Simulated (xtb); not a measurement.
xtb input (GFN-FF):

```bash
xtb mol.xyz --gfnff --opt tight --chrg 0 --uhf 0
```
mol.xyz:
```
10

C     -0.00677442     1.13492425     0.30903550
C      0.00621328    -1.13287317     0.31648329
C      0.74276151     0.00321406    -0.31659517
C     -0.74219232    -0.00529457    -0.31789940
H     -0.00831064     1.23676748     1.39372236
H     -0.01170322     2.07740938    -0.22784986
H      0.00580282    -1.22760088     1.40181571
H      0.01209977    -2.07885887    -0.21420004
H      1.42548386     0.00439170    -1.14856569
H     -1.42342090    -0.01193223    -1.15106786
```

Output:

```
           -------------------------------------------------
          |                Calculation Setup                |
           -------------------------------------------------

          ==================== Thresholds ====================
          CN  :   150.00000
          rep :   500.00000
          disp:  2500.00000
          HB1 :   250.00000
          HB2 :   450.00000

          Pauling EN used:
          Z : 1  EN :  2.20
          Z : 6  EN :  2.55
          electric field strengths (au): 0.000

           -------------------------------------------------
          |           Force Field Initialization            |
           -------------------------------------------------

          distances ...
          ----------------------------------------
          generating topology and atomic info file ...
          pair mat ...
          computing topology distances matrix with Floyd-Warshall algo ...
          making topology EEQ charges ...
          #fragments for EEQ constrain: 1
          ----------------------------------------
          generating topology and atomic info file ...
          pair mat ...
          computing topology distances matrix with Floyd-Warshall algo ...
          making topology EEQ charges ...
          #fragments for EEQ constrain: 1
          rings ...
          # BATM   38
          # H in HB   0

  atom   neighbors  erfCN metchar sp-hybrid imet pi  qest     coordinates
    1  C       4    3.53   0.00         3    0    0  -0.042   -0.012802    2.144696    0.583992
    2  C       4    3.53   0.00         3    0    0  -0.042    0.011741   -2.140820    0.598067
    3  C       4    3.49   0.00         3    0    0  -0.026    1.403616    0.006074   -0.598278
    4  C       4    3.49   0.00         3    0    0  -0.026   -1.402540   -0.010005   -0.600743
    5  H       1    0.97   0.00         0    0    0   0.023   -0.015705    2.337152    2.633754
    6  H       1    0.97   0.00         0    0    0   0.023   -0.022116    3.925735   -0.430574
    7  H       1    0.97   0.00         0    0    0   0.023    0.010966   -2.319829    2.649048
    8  H       1    0.97   0.00         0    0    0   0.023    0.022865   -3.928474   -0.404779
    9  H       1    0.97   0.00         0    0    0   0.022    2.693774    0.008299   -2.170475
   10  H       1    0.97   0.00         0    0    0   0.022   -2.689876   -0.022549   -2.175203

          #atoms :   10
          #bonds :   11
          #angl  :   24
          #tors  :   39
          #nmol  :   1
          #optfrag :   1
           -------------------------------------------------
          |                   G F N - F F                   |
          |          A general generic force-field          |
          |                  Version 1.0.3                  |
           -------------------------------------------------
[...]
H           -0.01146688038615        2.10851977151829       -0.29284181068271
H            0.00657670836382       -1.38045393865472        1.38977106474948
H            0.01269486247429       -2.11039071106903       -0.27898627193000
H            1.22977942623791        0.00312040663363       -1.19438904639333
H           -1.22789173484932       -0.01096154321767       -1.19647150263360

 Bond Distances (Angstroems)
 ---------------------------
C1-C3=1.5157         C1-C4=1.5158         C1-H5=1.0910         C1-H6=1.0925         C2-C3=1.5157         C2-C4=1.5158
C2-H7=1.0910         C2-H8=1.0925         C3-C1=1.5157         C3-C2=1.5157         C3-C4=1.5715         C3-H9=1.0966
C4-C1=1.5158         C4-C2=1.5158         C4-C3=1.5715         C4-H10=1.0966        H5-C1=1.0910         H6-C1=1.0925
H7-C2=1.0910         H8-C2=1.0925         H9-C3=1.0966         H10-C4=1.0966
 C  H  Rav=1.0934 sigma=0.0023  Rmin=1.0910  Rmax=1.0966     6
 C  C  Rav=1.5269 sigma=0.0223  Rmin=1.5157  Rmax=1.5715     5

 selected bond angles (degree)
 --------------------
C4-C1-C3= 62.45                H5-C1-C3=117.69                H5-C1-C4=117.68                H6-C1-C3=118.58
H6-C1-C4=118.61                H6-C1-H5=113.06                C4-C2-C3= 62.45                H7-C2-C3=117.69
H7-C2-C4=117.68                H8-C2-C3=118.58                H8-C2-C4=118.61                H8-C2-H7=113.06
C2-C3-C1=104.01                C4-C3-C1= 58.78                C4-C3-C2= 58.78                H9-C3-C1=120.88
H9-C3-C2=120.88                H9-C3-C4=113.83                C2-C4-C1=104.01                C3-C4-C1= 58.78
C3-C4-C2= 58.78                H10-C4-C1=120.88               H10-C4-C2=120.88               H10-C4-C3=113.84

 selected dihedral angles (degree)
 ---------------------------------
C2-C3-C1-C4=320.89            C2-C3-C1-H5= 69.43            C2-C3-C1-H6=211.58            C4-C3-C1-H5=108.54
C4-C3-C1-H6=250.69            H9-C3-C1-C4=100.84            H9-C3-C1-H5=209.38            H9-C3-C1-H6=351.53
C1-C3-C2-C4= 39.11            C1-C3-C2-H7=290.57            C1-C3-C2-H8=148.42            C4-C3-C2-H7=251.46
C4-C3-C2-H8=109.31            H9-C3-C2-C4=259.16            H9-C3-C2-H7=150.62            H9-C3-C2-H8=  8.47
C2-C4-C1-C3= 39.11            C2-C4-C1-H5=290.56            C2-C4-C1-H6=148.38            C3-C4-C1-H5=251.45
C3-C4-C1-H6=109.28            H10-C4-C1-C3=259.16           H10-C4-C1-H5=150.61           H10-C4-C1-H6=  8.43
C1-C4-C2-C3=320.89            C1-C4-C2-H7= 69.44            C1-C4-C2-H8=211.62            C3-C4-C2-H7=108.55
C3-C4-C2-H8=250.72            H10-C4-C2-C3=100.84           H10-C4-C2-H7=209.39           H10-C4-C2-H8=351.57
C1-C4-C3-C2=134.30            C1-C4-C3-H9=247.15            C2-C4-C3-C1=225.70            C2-C4-C3-H9=112.85
H10-C4-C3-C1=112.85           H10-C4-C3-C2=247.15           H10-C4-C3-H9=  0.00
           -------------------------------------------------
          |                Final Singlepoint                |
           -------------------------------------------------
         :::::::::::::::::::::::::::::::::::::::::::::::::::::
         ::                     SUMMARY                     ::
         :::::::::::::::::::::::::::::::::::::::::::::::::::::
         :: total energy              -1.717917493567 Eh    ::
         :: gradient norm              0.000041133704 Eh/a0 ::
         ::.................................................::
         :: bond energy               -1.874943070846 Eh    ::
         :: angle energy               0.079200778611 Eh    ::
         :: torsion energy             0.014620646620 Eh    ::
         :: repulsion energy           0.069987045386 Eh    ::
         :: electrostat energy        -0.002934656704 Eh    ::
         :: dispersion energy         -0.003808133673 Eh    ::
         :: HB energy                  0.000000000000 Eh    ::
         :: XB energy                  0.000000000000 Eh    ::
         :: bonded atm energy         -0.000040102960 Eh    ::
         :: external energy            0.000000000000 Eh    ::
         :: add. restraining           0.000000000000 Eh    ::
         :: total charge              -0.000000000000 e     ::
         :::::::::::::::::::::::::::::::::::::::::::::::::::::

           -------------------------------------------------
Note: The following floating-point exceptions are signalling: IEEE_UNDERFLOW_FLAG IEEE_DENORMAL
normal termination of xtb
          |                Property Printout                |
           -------------------------------------------------

molecular dipole:
                 x           y           z       tot (Debye)
 q only:        0.000      -0.000      -0.029       0.074
           -------------------------------------------------
          |                Geometry Summary                 |
           -------------------------------------------------

      molecular mass/u    :       54.0905881
   center of mass at/Å    :       -0.0000914       0.0001606       0.0490704
  moments of inertia/u·Å² :        0.2786949E+02   0.5710743E+02   0.6498639E+02
rotational constants/cm⁻¹ :        0.6048776E+00   0.2951916E+00   0.2594025E+00

 * 10 selected distances

     #   Z          #   Z                                           value/Å
     1   6 C        3   6 C                                       1.5157441
     2   6 C        3   6 C                                       1.5157441
     1   6 C        4   6 C                                       1.5157809 (max)
     2   6 C        4   6 C                                       1.5157809
     1   6 C        5   1 H                                       1.0910481
     1   6 C        6   1 H                                       1.0924639
     2   6 C        7   1 H                                       1.0910481 (min)
     2   6 C        8   1 H                                       1.0924639
     3   6 C        9   1 H                                       1.0965777
     4   6 C       10   1 H                                       1.0965722

 * 2 distinct bonds (by element types)

   Z      Z             #   av. dist./Å        max./Å        min./Å
   1 H    6 C           6     1.0933623     1.0965777     1.0910481
   6 C    6 C           4     1.5157625     1.5157809     1.5157441

optimized geometry written to: xtbopt.xyz

           -------------------------------------------------
          | TOTAL ENERGY               -1.717917493567 Eh   |
          | GRADIENT NORM               0.000041133704 Eh/α |
           -------------------------------------------------
########################################################################
[WARNING] Runtime exception occurred
-1- gfnff_setup: Could not read topology file.
########################################################################

------------------------------------------------------------------------
------------------------------------------------------------------------
 total:
 SCF:
 ANC optimizer:
```
